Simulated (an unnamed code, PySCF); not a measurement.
Gas-phase reaction (SMILES): C1CCCSCC1 + 7 [H][H] (H2) → 6 C (CH4) + S (H2S); energy of full hydrogenation.

Geometries: B3LYP-D3(BJ)/def2-TZVP minima from the unnamed code, one conformer each, not searched for the lowest. Cores are frozen in the correlated levels unless marked. No spin-orbit coupling. Non-relativistic. CBS(X,Y): correlation extrapolated as X^-3; Hartree-Fock from the larger set. The bracket is a focal-point correction in the basis named. Thermal terms are rigid-rotor harmonic-oscillator values from B3LYP-D3(BJ) frequencies (unnamed code or PySCF) at 298.15 K and 1 atm. 1 Eh = 627.5095 kcal/mol.

| species | E, RI-MP2/CBS(aug-cc-pV(T+d)Z,aug-cc-pV(Q+d)Z)+[CCSD(T)-MP2]/aug-cc-pV(T+d)Z (unnamed code) (Eh) | E, PBE0-D4/def2-TZVPD (unnamed code + dftd4) (Eh) | H - E (Eh) |
|---|---|---|---|
| C1CCCSCC1 | -633.32184 | -633.74260 | 0.17950 |
| [H][H] (H2) | -1.17524 | -1.16831 | 0.01336 |
| C (CH4) | -40.46129 | -40.47492 | 0.04840 |
| S (H2S) | -398.97028 | -399.26302 | 0.01881 |

Q: Work out ΔE and ΔH at 298.15 K at the first level, then ΔH at the second.

A: 
1. ΔE = [6×(-40.46129) + (-398.97028)] - [(-633.32184) + 7×(-1.17524)] = -0.18950 Eh = -118.9 kcal/mol at RI-MP2/CBS(aug-cc-pV(T+d)Z,aug-cc-pV(Q+d)Z)+[CCSD(T)-MP2]/aug-cc-pV(T+d)Z.
2. The terms H - E add up to 0.03619 Eh, so ΔH = (-0.18950 + (0.03619))×627.5095 = -96.2 kcal/mol.
3. At PBE0-D4/def2-TZVPD the same steps give ΔE = -120.3 and ΔH = -97.6 kcal/mol, a shift of -1.4 from the first level.
4. Tabulated enthalpies of formation (C1CCCSCC1 -15.7 kcal/mol, CRC Handbook; [H][H] (H2) 0.0 kcal/mol, zero by definition; C (CH4) -17.8 kcal/mol, ATcT 1.112; S (H2S) -4.9 kcal/mol, G2/97 table) give ΔH = -96.0, so the errors are -0.2 and -1.6 kcal/mol; the tables hold anharmonic motion, scalar relativity, and any other conformers, which both levels lack, and core correlation, which the frozen-core level lacks. G2/97 and CRC values are older and not checked against later work.
